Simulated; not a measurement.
A run for the program: U-PBE0/def2-TZVPP on SiH2 (SMILES [SiH2]), 2S+1 = 1, a spin state set in the input, which need not be the lowest.

Input:
```yaml
crystal:
  periodic: [false, false, false]
  atoms:
    - {symbol: Si, position_ang: [-0.00043887, 0.13285344, 0.00000000]}
    - {symbol: H, position_ang: [-1.08803321, -0.93357848, 0.00000000]}
    - {symbol: H, position_ang: [1.09417741, -0.92636972, 0.00000000]}
basis:
  gaussian:
    orbitals: def2-TZVPP
hamiltonian:
  xc: {name: PBE0}
magnetization: {spin_polarized: true, initial_magnetization: 0}
```

It printed:

```
WARN dft: RAYON_NUM_THREADS=2 ignored (pool sized by the plan → 2); use --threads N
Functional definition: PBE0
integrals: 0.01 GiB planned
409 factors; their error is unknown
mean field: 0.17 GiB planned
mean field evaluation 1: about -7904.1864 eV, gradient 6.6e0 eV
mean field evaluation 2: about -7904.4602 eV, gradient 2.8e0 eV
mean field evaluation 4: about -7904.5235 eV, gradient 9.5e-2 eV
mean field evaluation 8: about -7904.5390 eV, gradient 1.1e-4 eV
mean field evaluation 16: about -7904.5278 eV, gradient 4.2e-1 eV
mean field evaluation 32: about -7904.5390 eV, gradient 8.0e-4 eV
mean field -7904.53905702 eV, -290.4864524566 hartree, gradient 5.2e-6 eV, S^2 0.005119; 4 other end points of the search recorded, 0 dependent functions left out
reference -7904.53907890 eV, -290.4864532607 hartree; 8, 8 occupied and 62, 62 virtual orbitals, 409 factors
Total energy: -7904.53907890 eV, -290.4864532607 hartree
```

The run converged.

Cost: about 2.9 core-seconds (a rough figure).
